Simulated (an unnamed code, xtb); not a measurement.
One start, two levels: C2F4 (intended: SMILES FC(F)=C(F)F), bond C4-F6 stretched by 0.9 A.

```xyz
6

F      0.7246    -0.6433     1.4786
C     -0.1256    -0.6131     0.4194
F     -1.0292    -1.6149     0.2578
C     -0.0739     0.3920    -0.4550
F     -0.9241     0.4221    -1.5143
F      1.4282     2.0573    -0.1865
```
Charge 0, spin multiplicity 1.

With GFN2-xTB (xtb) the first stationary point (minimum) lies 3.98 eV below the start; the intended bonds are there; point group D2h.

Task: What does PBE0-D3(BJ)/def2-TZVP, restricted in the unnamed code give from the same start?

Result: The same connectivity: the first stationary point (minimum) lies 5.17 eV below the start; the intended bonds are there; point group D2h.
Bond lengths (Å): F1–C2 1.310, C2–F3 1.310, C2–C4 1.320, C4–F5 1.310, C4–F6 1.310; angles (°): F1–C2–F3 113.3, F1–C2–C4 123.4, F3–C2–C4 123.4, C2–C4–F5 123.4, C2–C4–F6 123.4, F5–C4–F6 113.3.  Bonds are judged by distance (1.2 times the sum of covalent radii, 1.32 for bridging hydrogen, 1.5 where pieces are held stiffly; atoms across a flat four-ring of two O, N, S or halogen bridges, and doubly bridged s-block atoms, are not joined).
